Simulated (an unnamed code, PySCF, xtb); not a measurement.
Pulling on the Si1–Si2 bond in Si2H6 (SMILES [SiH3][SiH3]) (multiplicity 1 held, fragments rigid). Energies count from the point at 2.344 Å.
Geometry at that point (charge 0, multiplicity 1):
```xyz
8

Si    -1.1682     0.0953    -0.0150
Si     1.1682    -0.0953     0.0150
H     -1.7482    -0.8430    -1.0066
H     -1.5671     1.4766    -0.3797
H     -1.7275    -0.2222     1.3216
H      1.5671    -1.4766     0.3797
H      1.7482     0.8430     1.0066
H      1.7275     0.2222    -1.3216
```

```json
[
 {"level": "GFN2-xTB", "energy at R = 7.502 Å (kcal/mol)": "75.58"},
 {"level": "R-HF/3-21G", "energy at R = 7.502 Å (kcal/mol)": "144.31"},
 {"level": "R-HF/6-31G*", "energy at R = 7.502 Å (kcal/mol)": "153.52"},
 {"level": "U-HF/6-31G*", "energy at R = 7.502 Å (kcal/mol)": "58.91"},
 {"level": "R-HF/cc-pV(T+d)Z", "energy at R = 7.502 Å (kcal/mol)": "154.09"},
 {"level": "U-HF/cc-pV(T+d)Z", "energy at R = 7.502 Å (kcal/mol)": "57.54"},
 {"level": "R-PBE/cc-pV(T+d)Z", "energy at R = 7.502 Å (kcal/mol)": "96.80"},
 {"level": "U-PBE/cc-pV(T+d)Z", "energy at R = 7.502 Å (kcal/mol)": "76.05"},
 {"level": "R-r2SCAN/cc-pV(T+d)Z", "energy at R = 7.502 Å (kcal/mol)": "104.73"},
 {"level": "U-r2SCAN/cc-pV(T+d)Z", "energy at R = 7.502 Å (kcal/mol)": "74.18"},
 {"level": "R-B3LYP/6-31G*", "energy at R = 7.502 Å (kcal/mol)": "105.93"},
 {"level": "R-B3LYP/cc-pV(T+d)Z", "energy at R = 7.502 Å (kcal/mol)": "105.62"},
 {"level": "U-B3LYP/cc-pV(T+d)Z", "energy at R = 7.502 Å (kcal/mol)": "74.31"},
 {"level": "R-wB97X-V/cc-pV(T+d)Z", "energy at R = 7.502 Å (kcal/mol)": "147.21"},
 {"level": "U-wB97X-V/cc-pV(T+d)Z", "energy at R = 7.502 Å (kcal/mol)": "81.93"},
 {"level": "R-MP2/6-31G*", "energy at R = 7.502 Å (kcal/mol)": "76.47"},
 {"level": "R-MP2/cc-pV(T+d)Z", "energy at R = 7.502 Å (kcal/mol)": "76.91"},
 {"level": "U-MP2/cc-pV(T+d)Z", "energy at R = 7.502 Å (kcal/mol)": "77.36"},
 {"level": "R-SCS-MP2/cc-pV(T+d)Z", "energy at R = 7.502 Å (kcal/mol)": "63.87"},
 {"level": "U-SCS-MP2/cc-pV(T+d)Z", "energy at R = 7.502 Å (kcal/mol)": "78.08"},
 {"level": "R-CCSD/cc-pV(T+d)Z", "energy at R = 7.502 Å (kcal/mol)": "94.43"},
 {"level": "U-CCSD/cc-pV(T+d)Z", "energy at R = 7.502 Å (kcal/mol)": "76.09"},
 {"level": "R-CCSD(T)/cc-pV(T+d)Z", "energy at R = 7.502 Å (kcal/mol)": "70.06"},
 {"level": "U-CCSD(T)/cc-pV(T+d)Z", "energy at R = 7.502 Å (kcal/mol)": "77.54"},
 {"level": "CASSCF(2,2)/cc-pV(T+d)Z", "energy at R = 7.502 Å (kcal/mol)": "65.09"},
 {"level": "SC-NEVPT2 on CASSCF(2,2)/cc-pV(T+d)Z", "energy at R = 7.502 Å (kcal/mol)": "74.72"},
 {"level": "FIC-NEVPT4(SD) on CASSCF(2,2)/cc-pV(T+d)Z", "energy at R = 7.502 Å (kcal/mol)": "76.54"},
 {"level": "FIC-MRCISD on CASSCF(2,2)/cc-pV(T+d)Z", "energy at R = 7.502 Å (kcal/mol)": "75.26"},
 {"level": "FIC-MRCISD+Q on CASSCF(2,2)/cc-pV(T+d)Z", "energy at R = 7.502 Å (kcal/mol)": "77.10"}
]
```

The rows run from 57.54 (U-HF/cc-pV(T+d)Z) to 154.09 kcal/mol (R-HF/cc-pV(T+d)Z). In cc-pV(T+d)Z the value moves R-HF 154.09, R-MP2 76.91, R-CCSD 94.43, R-CCSD(T) 70.06, a shift of -84.03 from R-HF to R-CCSD(T). At this length the closed-shell reference has broken down: R-CCSD ends too high and R-CCSD(T) too low (U-CCSD(T) gives 77.54, FIC-MRCISD+Q 77.10), which is a failure of restricted coupled cluster and not the bond's true energy, and R-MP2 lands near those two values only by accident. The 4 U-functionals in cc-pV(T+d)Z without D3 or D4 span 7.76, from U-r2SCAN to U-wB97X-V.

R- and RO- levels are restricted; in cc, def2 and unpolarised 6-31G sets they are followed outwards from rest. U- levels take the lowest unrestricted solution at each point, which mixes spins at long bonds. Active spaces are followed from a long bond inwards. Curves can end on different states.

Cores are frozen in the correlated methods. Rows in 3-21G, 6-31G* carry no dispersion term and start afresh at each structure (6-31G* with six Cartesian d functions). MP2/6-31G* freezes PySCF's default core.

Doubts at one or more of the structures used: a restricted determinant that unrestricted orbitals would lower (R-HF/3-21G, R-HF/6-31G*, R-HF/cc-pV(T+d)Z, R-PBE/cc-pV(T+d)Z, R-r2SCAN/cc-pV(T+d)Z, R-B3LYP/6-31G*, R-B3LYP/cc-pV(T+d)Z, R-wB97X-V/cc-pV(T+d)Z, R-MP2/6-31G*, R-MP2/cc-pV(T+d)Z, R-SCS-MP2/cc-pV(T+d)Z, R-CCSD/cc-pV(T+d)Z, R-CCSD(T)/cc-pV(T+d)Z); a spin-contaminated determinant (U-HF/6-31G*, U-HF/cc-pV(T+d)Z, U-PBE/cc-pV(T+d)Z, U-r2SCAN/cc-pV(T+d)Z, U-B3LYP/cc-pV(T+d)Z, U-wB97X-V/cc-pV(T+d)Z, U-MP2/cc-pV(T+d)Z, U-SCS-MP2/cc-pV(T+d)Z, U-CCSD/cc-pV(T+d)Z, U-CCSD(T)/cc-pV(T+d)Z); other coupled-cluster roots lie near (R-CCSD/cc-pV(T+d)Z, R-CCSD(T)/cc-pV(T+d)Z).

The values were computed with the unnamed code (Gaussian orbitals); PySCF for 3-21G rows, 6-31G* rows; xtb for the GFN methods.  The GFN methods have no spin term and hold the electronic entropy of 300 K.

The unnamed code is a quantum-chemistry and plane-wave program.
